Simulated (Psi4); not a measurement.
**C2Cl4 (SMILES ClC(Cl)=C(Cl)Cl): wB97X-V/def2-SVP**

What is the energy change on altering one bond length of C2Cl4 at wB97X-V/def2-SVP? Input form: a Python script.

Program for the calculation: Psi4 1.11.

### Step 1. The system as given

C2Cl4: 6 atoms, total charge 0, spin state singlet. As SMILES, `ClC(Cl)=C(Cl)Cl`. The coordinates come from a PBE0-D4/def2-TZVP relaxation.

Bond lengths: Cl1–C2 1.703 Å, C2–Cl3 1.703 Å, C2–C4 1.339 Å, C4–Cl5 1.703 Å, C4–Cl6 1.703 Å. Angles: Cl1–C2–Cl3 115.6°, Cl1–C2–C4 122.2°, Cl3–C2–C4 122.2°, C2–C4–Cl5 122.2°, C2–C4–Cl6 122.2°, Cl5–C4–Cl6 115.6°.

### Step 2. The energy at wB97X-V/def2-SVP

File c2cl4.xyz:

```xyz
6
C2Cl4
Cl    -0.708730    -2.015220     0.027250
C     -0.587310    -0.316610     0.054960
Cl    -2.058230     0.523580     0.231720
C      0.587310     0.316610    -0.054970
Cl     2.058230    -0.523580    -0.231720
Cl     0.708730     2.015210    -0.027250
```

File c2cl4.py:

```python
import psi4

psi4.set_memory('2200 MB')
psi4.set_num_threads(1)
psi4.core.set_output_file('psi4.out', False)

with open('c2cl4.xyz') as f:
    atoms = ''.join(f.readlines()[2:])
mol = psi4.geometry('0 1\n' + atoms + 'symmetry c1\nno_reorient\nno_com')

options = {'basis': 'def2-SVP', 'puream': True, 'e_convergence': 1e-09, 'd_convergence': 1e-08, 'scf_type': 'pk', 'dft_radial_points': 99, 'dft_spherical_points': 590}
psi4.set_options(options)

result, w = psi4.energy('wb97x-v', molecule=mol, return_wfn=True)
print(f'total energy {result:.8f} hartree = {result * 27.211386:.5f} eV')
```

Launch:

```console
$ python c2cl4.py
```

psi4.out:

```text
[...]
  Running in c1 symmetry.
[...]
  Nuclear repulsion =  496.558398619318496
[...]
  Multiplicity = 1
[...]
  Nalpha       = 40
  Nbeta        = 40
[...]
    Number of basis functions: 100
[...]
   @RKS iter   1: -1916.01063785558358    2.49406e-01   2.27824e-03 DIIS/ADIIS
[...]
   @RKS iter  10: -1916.03900866134791   -2.27374e-12   4.48535e-09 DIIS
[...]
    Orbital Energies [Eh]
    ---------------------
    Doubly Occupied:
       1A   -101.526880     2A   -101.526867     3A   -101.526839
       4A   -101.526782     5A    -10.414030     6A    -10.413266
       7A     -9.592511     8A     -9.592492     9A     -9.592475
      10A     -9.592445    11A     -7.355336    12A     -7.355328
      13A     -7.355323    14A     -7.355305    15A     -7.343898
      16A     -7.343897    17A     -7.343889    18A     -7.343888
      19A     -7.343554    20A     -7.343541    21A     -7.343526
      22A     -7.343516    23A     -1.103665    24A     -1.045658
      25A     -1.000215    26A     -0.972292    27A     -0.855078
      28A     -0.679839    29A     -0.628368    30A     -0.623342
      31A     -0.576211    32A     -0.544039    33A     -0.495326
      34A     -0.469030    35A     -0.459267    36A     -0.456220
[...]
  @RKS Final Energy: -1916.03900866134791
   => Energetics <=
    Nuclear Repulsion Energy =            496.5583986193184955
    One-Electron Energy =               -3631.7638626886837301
    Two-Electron Energy =                1311.9166415617746679
    DFT Exchange-Correlation Energy =     -93.0735338617040924
    Empirical Dispersion Energy =           0.0000000000000000
    VV10 Nonlocal Energy =                  0.3233477079466165
    Total Energy =                      -1916.0390086613479070
[...]
 Multipole Moments:
 ------------------------------------------------------------------------------------
     Multipole            Electronic (a.u.)      Nuclear  (a.u.)        Total (a.u.)
 ------------------------------------------------------------------------------------
 L = 1.  Multiply by 2.5417464519 to convert [e a0] to [Debye]
 Dipole X            :          0.0000041            0.0000000            0.0000041
 Dipole Y            :          0.0003334           -0.0003213            0.0000121
 Dipole Z            :          0.0001139           -0.0001134            0.0000005
 Magnitude           :                                                    0.0000128
[...]
```

The script printed:

```text
total energy -1916.03900866 hartree = -52138.07706 eV
```

It took 46 s on 1 thread of Intel Xeon Platinum 8488C (Sapphire Rapids), shared host; peak memory 1.2 GiB.

### Step 3. The distorted shape

File calc.py:

```python
import psi4

psi4.set_memory(2200000000)
psi4.set_num_threads(1)
psi4.core.set_output_file('run.log', False)

m = psi4.geometry("""
0 1
Cl    -0.854436    -4.053579    -0.006002
C     -0.587310    -0.316610     0.054960
Cl    -2.058230     0.523580     0.231720
C      0.587310     0.316610    -0.054970
Cl     2.058230    -0.523580    -0.231720
Cl     0.708730     2.015210    -0.027250
symmetry c1
no_reorient
no_com
""")

psi4.set_options({
    'basis': 'def2-SVP',
    'puream': True,
    'e_convergence': 1e-09,
    'd_convergence': 1e-08,
    'scf_type': 'pk',
    'dft_radial_points': 99,
    'dft_spherical_points': 590,
})

e = psi4.energy("wb97x-v")
print(f'wb97x-v energy: {e:.10f} Eh')
```

Launch:

```console
$ python calc.py
```

run.log:

```text
[...]
  Running in c1 symmetry.
[...]
  Nuclear repulsion =  423.493282451332334
[...]
  Multiplicity = 1
[...]
  Nalpha       = 40
  Nbeta        = 40
[...]
    Number of basis functions: 100
[...]
   @RKS iter   1: -1915.62478664831724   -6.25043e-02   4.20516e-03 ADIIS/DIIS
[...]
   @RKS iter  19: -1915.82017003072633   -3.86535e-12   1.77924e-09 DIIS
[...]
    Orbital Energies [Eh]
    ---------------------
    Doubly Occupied:
       1A   -101.588744     2A   -101.558221     3A   -101.546000
       4A   -101.459086     5A    -10.453003     6A    -10.451748
       7A     -9.652050     8A     -9.623835     9A     -9.611627
      10A     -9.519231    11A     -7.414672    12A     -7.404769
      13A     -7.402479    14A     -7.386959    15A     -7.375075
      16A     -7.374747    17A     -7.374728    18A     -7.362865
      19A     -7.362511    20A     -7.283734    21A     -7.270526
      22A     -7.270505    23A     -1.118003    24A     -1.063374
      25A     -1.009909    26A     -0.892720    27A     -0.864132
      28A     -0.699301    29A     -0.645155    30A     -0.619811
      31A     -0.587932    32A     -0.521702    33A     -0.516072
      34A     -0.484805    35A     -0.471312    36A     -0.448330
[...]
  @RKS Final Energy: -1915.82017003072633
   => Energetics <=
    Nuclear Repulsion Energy =            423.4932824513323339
    One-Electron Energy =               -3484.9955605882205418
    Two-Electron Energy =                1238.2634291006536387
    DFT Exchange-Correlation Energy =     -92.9095235482512862
    Empirical Dispersion Energy =           0.0000000000000000
    VV10 Nonlocal Energy =                  0.3282025537590987
    Total Energy =                      -1915.8201700307263309
[...]
 Multipole Moments:
 ------------------------------------------------------------------------------------
     Multipole            Electronic (a.u.)      Nuclear  (a.u.)        Total (a.u.)
 ------------------------------------------------------------------------------------
 L = 1.  Multiply by 2.5417464519 to convert [e a0] to [Debye]
 Dipole X            :          4.7478427           -4.6808554            0.0669873
 Dipole Y            :         67.4504002          -65.4833056            1.9670946
 Dipole Z            :          1.1082849           -1.0683453            0.0399396
 Magnitude           :                                                    1.9686400
[...]
```

On the terminal:

```text
wb97x-v energy: -1915.8201700307 Eh
```

It took 79 s on 1 thread of Intel Xeon Platinum 8488C (Sapphire Rapids), shared host; peak memory 1.1 GiB.

### Step 4. Summary of results

Level: wB97X-V/def2-SVP.

```
                                                          quantity           value
                                         first shape: total energy  -1916.03901 Eh
                                        first shape: dipole moment          0.00 D
                                          first shape: HOMO energy        -9.38 eV
                                          first shape: LUMO energy         1.39 eV
                                        first shape: HOMO–LUMO gap        10.77 eV
                                     distorted shape: total energy  -1915.82017 Eh
                                    distorted shape: dipole moment          5.00 D
                                      distorted shape: HOMO energy        -9.55 eV
                                      distorted shape: LUMO energy        -4.88 eV
                                    distorted shape: HOMO–LUMO gap         4.67 eV
energy change with the Cl1–C2 bond stretched from 1.703 to 3.747 Å        5.955 eV
```

With the Cl1–C2 bond stretched from 1.703 to 3.747 Å the energy rises by 5.95 eV (575 kJ/mol). The first shape isn't relaxed at this level, so the change isn't measured from a minimum. A restricted reference can't describe the breaking bond well at this length. 
